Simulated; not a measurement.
Cost and result for the atomization energy of CH3FO2, SMILES `OC(O)F` (7 atoms, 6 bonds).

Total charge 0; spin multiplicity 1. All single points use the PBE0-D4/def2-TZVP geometry. It is one conformer, not always the lowest. Program: an electronic-structure code. All runs use 2 threads of an Arm Neoverse V1 on a shared host. Times are those of one run each, without the atoms' runs, and a repeat can differ threefold. Electronic energies, without spin–orbit coupling; frozen cores. CCSD(T)/CBS adds CCSD(T) − MP2 in def2-TZVPP to the MP2 limit, and its time is that of the two runs behind it. T1 = 0.011. B3LYP takes the VWN-RPA correlation (the form of Gaussian; ORCA's B3LYP/G).

CCSD(T)/CBS is a level of theory with its own doubt, some kJ/mol a heavy atom from the limit and from the frozen cores, so smaller differences don't rank the functionals.

| level | functions | atomization (kJ/mol) | difference from CCSD(T)/CBS | per bond |
| --- | --- | --- | --- | --- |
| PBE0-D4/def2-TZVPP | 166 | 2676.3 | -13.2 | -2.2 |
| B3LYP-D4/def2-TZVPP (with forces) | 166 | 2664.4 | -25.1 | -4.2 |
| BLYP-D4/def2-TZVPP | 166 | 2691.6 | 2.1 | 0.3 |
| MP2/def2-QZVPP | 318 | 2747.0 | 57.5 | 9.6 |
| PBE-D4/def2-TZVPP (with forces) | 166 | 2775.7 | 86.2 | 14.4 |
| ωB97M-V/def2-TZVPP (with forces) | 166 | 2692.0 | 2.5 | 0.4 |
| CCSD(T)/CBS(def2) | – | 2689.5 | 0.0 | 0.0 |
| revPBE-D4/def2-TZVPP | 166 | 2674.9 | -14.6 | -2.4 |
| CCSD(T)/def2-SVP | 71 | 2522.8 | -166.7 | -27.8 |
| CAM-B3LYP-D4/def2-TZVPP | 166 | 2694.9 | 5.4 | 0.9 |
| B2PLYP/def2-TZVPP | 166 | 2649.1 | -40.4 | -6.7 |
| CCSD(T)/def2-TZVPP | 166 | 2608.0 | -81.5 | -13.6 |
| r2SCANh-D4/def2-TZVPP | 166 | 2656.3 | -33.2 | -5.5 |

Task: Order the runs by time, with rough figures. (Best estimate.)

Result: the program gave: revPBE-D4/def2-TZVPP 1.4 s; BLYP-D4/def2-TZVPP 1.6 s; PBE-D4/def2-TZVPP (with forces) 1.8 s; PBE0-D4/def2-TZVPP 2.1 s; CCSD(T)/def2-SVP 2.1 s; CAM-B3LYP-D4/def2-TZVPP 2.2 s; B3LYP-D4/def2-TZVPP (with forces) 2.6 s; B2PLYP/def2-TZVPP 3.4 s; r2SCANh-D4/def2-TZVPP 3.5 s; ωB97M-V/def2-TZVPP (with forces) 7.5 s; MP2/def2-QZVPP 12 s; CCSD(T)/def2-TZVPP 44 s; CCSD(T)/CBS(def2) 56 s.

At CCSD(T), def2-SVP lies −166.8 kJ/mol from the extrapolated value and def2-TZVPP −81.5 kJ/mol: correlation converges slowly with the basis, and small sets miss more of it in the bonded molecule than in its fragments. In def2-TZVPP, CCSD(T) changes the Hartree–Fock value by +822.1 kJ/mol (the triples alone add +51.8 kJ/mol) and MP2 changes it by +913.1 kJ/mol; breaking electron pairs costs correlation energy, which Hartree–Fock lacks. The D4 term adds +12.1 kJ/mol with B3LYP and +6.1 kJ/mol with PBE0; it sums over pairs of atoms, weighted by their polarisabilities, and B3LYP, whose exchange is more repulsive, gets the larger term.
